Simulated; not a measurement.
These are HSE06/cc-pVTZ // B3LYP-D3(BJ)/def2-TZVP values and carry that method's errors.

Input:
```yaml
crystal:
  periodic: [false, false, false]
  atoms:
    - { symbol: C, position_ang: [0.226102, -0.996939, 0.138039] }
    - { symbol: C, position_ang: [1.073043, 0.234498, -0.064024] }
    - { symbol: C, position_ang: [-0.226077, 0.997069, -0.137145] }
    - { symbol: C, position_ang: [-1.073018, -0.234365, 0.064936] }
    - { symbol: H, position_ang: [0.46276, -2.04095, 0.280571] }
    - { symbol: H, position_ang: [1.745876, 0.501748, 0.7669] }
    - { symbol: H, position_ang: [1.695148, 0.250058, -0.973516] }
    - { symbol: H, position_ang: [-0.462819, 2.040634, -0.282697] }
    - { symbol: H, position_ang: [-1.744795, -0.501488, -0.766804] }
    - { symbol: H, position_ang: [-1.69622, -0.250264, 0.973741] }
basis:
  gaussian: { orbitals: cc-pVTZ }
hamiltonian:
  xc: hse06
magnetization:
  spin_polarized: true
  initial_magnetization: 2
```

Output:

```
WARN dft: RAYON_NUM_THREADS=2 ignored (pool sized by the plan → 2); use --threads N
Functional definition: HSE06
1052 factors; their error is unknown
101 factors; integrals over basis functions are off by at most 3.2e-7 eV
mean field evaluation 1: about -4230.0624 eV, gradient 3.9e1 eV
mean field evaluation 2: about -4224.1926 eV, gradient 5.2e1 eV
mean field evaluation 4: about -4237.6094 eV, gradient 1.4e0 eV
mean field evaluation 8: about -4237.6198 eV, gradient 2.7e-2 eV
mean field evaluation 16: about -4237.6087 eV, gradient 2.6e-5 eV
mean field -4237.60866140 eV, -155.7292459523 hartree, gradient 1.0e-5 eV, S^2 2.012896; 0 other end points of the search recorded, 0 dependent functions left out
reference -4237.60869807 eV, -155.7292472997 hartree; 16, 14 occupied and 188, 190 virtual orbitals, 1052 factors
Total energy: -4237.60869807 eV, -155.7292472997 hartree
```
